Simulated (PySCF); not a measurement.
Highest orbital energy against ionisation energy along group 16

Calculated with PySCF 2.14, no spin-orbit coupling. Each cell gives −ε(HOMO) / ΔSCF in eV; NIST values include spin-orbit coupling, (s) semi-empirical, (t) theoretical.

```tsv
species	UHF	LDA	PBE	PBE0	r2SCAN	NIST (lowest levels)
O (ANO-RCC-VTZP, spin-free X2C)	14.172 / 12.033	7.458 / 13.970	7.602 / 14.042	9.469 / 13.833	7.904 / 13.702	13.618
S (ANO-RCC-VTZP, spin-free X2C)	10.298 / 9.220	6.168 / 10.539	6.149 / 10.408	7.404 / 10.385	6.408 / 10.367	10.360
Se (ANO-RCC-VTZP, spin-free X2C)	9.443 / 8.546	5.810 / 9.876	5.709 / 9.634	6.858 / 9.623	5.979 / 9.667	9.752
Te (ANO-RCC-VTZP, spin-free X2C)	8.501 / 7.771	5.440 / 9.052	5.308 / 8.787	6.322 / 8.787	5.527 / 8.785	9.010
Po (ANO-RCC-VTZP, spin-free X2C)	7.990 / 7.296	5.205 / 8.653	5.019 / 8.342	5.971 / 8.322	5.227 / 8.289	8.418
```

**Question.** How far is −ε(HOMO) from ΔSCF on average for each method, and why?

**Answer.** UHF 1.11 eV; LDA -4.40 eV; PBE -4.29 eV; PBE0 -2.99 eV; r2SCAN -3.95 eV. Hartree-Fock orbital energies lack relaxation and so exceed the ΔSCF value; semilocal functionals have convex E(N) from self-interaction, so their HOMO lies far too high; exact exchange moves hybrids part of the way back.
